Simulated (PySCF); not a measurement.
## [C4HFN]-: core ionisation energies

Compound: C4HFN (charge -1).
Cartesian coordinates in Å at the PBE0-D3(BJ)/def2-SVP level; atoms count from 1:
```
atom  x, y, z in Å
C1     1.984    0.013    0.383
C2     0.761   -0.174    0.138
C3    -0.584   -0.373    0.028
F4    -1.090   -1.665    0.023
C5    -1.550    0.631   -0.102
N6    -2.367    1.466   -0.218
H7     2.846    0.109   -0.278
```

Level of theory: delta-SCF UKS SCAN, pcX-2 on the ionised atom, pcseg-1 elsewhere, spin-free X2C (PySCF 2.14.0). Vertical ΔSCF values, vacuum level as zero.

Question: Give the core binding energies atom by atom.

Answer: 
```
atom(s)              bonded to  level  binding energy (eV)  above the level's lowest (eV)  count
     F4                      C   F 1s               687.58                           0.00      1
     N6        C (triple bond)   N 1s               399.15                           0.00      1
     C3              F and 2 C   C 1s               287.49                          +2.80      1
     C5  N (triple bond) and C   C 1s               286.71                          +2.02      1
     C2  C (triple bond) and C   C 1s               285.54                          +0.85      1
     C1  C (triple bond) and H   C 1s               284.69                           0.00      1
```

Lowest listed C 1s: C1, bonded to C (triple bond) and H. Highest, 2.80 eV above it: C3, bonded to F and 2 C. The widest gap between neighbouring values is 1.17 eV, between 285.54 and 286.71 eV.

Question: Which effective nuclear charge Zeff reproduces each element's mean 1s value in the hydrogen-like formula E = 13.606 eV × Zeff²?

Answer: C (Z = 6): mean 286.1 eV, Zeff = 4.59, Z − Zeff = 1.41; N (Z = 7): mean 399.2 eV, Zeff = 5.42, Z − Zeff = 1.58; F (Z = 9): mean 687.6 eV, Zeff = 7.11, Z − Zeff = 1.89. Means run over the listed sites, weighted by atom count.

Question: Which photon wavelength matches the C 1s of C5 threshold?

Answer: λ = hc/E = 12398.42 eV Å / 286.71 eV = 43.244 Å.

The unrestricted hole states depart most from a pure doublet (⟨S²⟩ = 0.75; over 0.85 named) for C 1s of C5 (0.86), which makes this value less certain. The species carries charge -1, so core ionisation leaves a neutral species. The basis sets have no added diffuse functions. Isolated species at its PBE0-D3(BJ)/def2-SVP geometry, gas phase.

The PySCF run behind this (7 atoms in its input) needed 28 s (wall time) on one thread (processor not recorded).
